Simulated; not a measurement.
Calculated with an electronic-structure code (gas phase, PBE0-D4/def2-TZVP geometries, no zero-point term in ΔE). CCSD(T)/CBS is the MP2 limit (def2-TZVPP, def2-QZVPP) plus CCSD(T) − MP2 in def2-TZVPP, frozen cores. This one scheme is used for every species. DFT in def2-TZVPP. B3LYP here is the variant with VWN-RPA as its local correlation; programs differ in this. One conformer a species, not always the lowest.

`CCC(C)N` + H₂ → `CC(C)N` + CH₄  (hydrogenolysis of a C–C bond)

Is it downhill or uphill in electronic energy at CCSD(T)/CBS, and by how much? (Estimate.)

Computed: Downhill: ΔE = -69.8 kJ/mol.

What do these levels give: PBE0-D4, r2SCANh-D4, B2PLYP, PBE-QIDH, PBE, r2SCAN, B3LYP, LC-ωPBE, RPA@PBE/def2-TZVPP, MP2/def2-SVP, HF/def2-QZVPP, HF/CBS(def2)? (Estimate.)

The calculation gave: PBE0-D4 -71.2, r2SCANh-D4 -72.3, B2PLYP -77.9, PBE-QIDH -72.8, PBE -74.8, r2SCAN -73.6, B3LYP -83.2, LC-ωPBE -76.1, RPA@PBE/def2-TZVPP -68.2, MP2/def2-SVP -66.9, HF/def2-QZVPP -91.4, HF/CBS(def2) -91.4 kJ/mol.

What do rigid-rotor, harmonic-oscillator terms from PBE0-D4/def2-TZVP frequencies (298.15 K, 1 bar) make of the CCSD(T)/CBS value? (Estimate.)

The program gave: ΔZPE = +16.2 kJ/mol, ΔH = -55.7 kJ/mol, ΔS = 24 J/(mol·K), ΔG = -63.0 kJ/mol.

Largest T1 diagnostic among the species: 0.009.

The D4 term adds +9.3 kJ/mol with B3LYP and +5.3 kJ/mol with PBE0; it sums over pairs of atoms, weighted by their polarisabilities, and B3LYP, whose exchange is more repulsive, gets the larger term. Leaving LDA and LC-ωPBE aside and taking each functional with its dispersion term where it has one, the values, not all of them listed here, spread over 14.5 kJ/mol, from B2PLYP to revPBE-D4. LDA lies +10.9 kJ/mol from PBE without D4. In def2-TZVPP, CCSD(T) changes the Hartree–Fock value by +21.0 kJ/mol (the triples alone add +4.0 kJ/mol) and MP2 changes it by +23.6 kJ/mol.

Wall times of runs on species here (2 to 16 atoms): revPBE-D4/def2-TZVPP single point (4 runs), 0.1 to 2.9 s each; CCSD(T)/def2-SVP single point (4 runs), 0.1 to 8.5 s each; PBE0-D4/def2-TZVP relaxation (4 runs), 0.15 to 31 s each; PBE0-D4/def2-TZVP vibrational analysis (4 runs), 0.15 s to 4 min each. They ran on 2 to 4 threads of Arm Neoverse V2 or Intel Xeon Platinum 8375C (where recorded). Some hosts were shared with other jobs. The program was a development build.
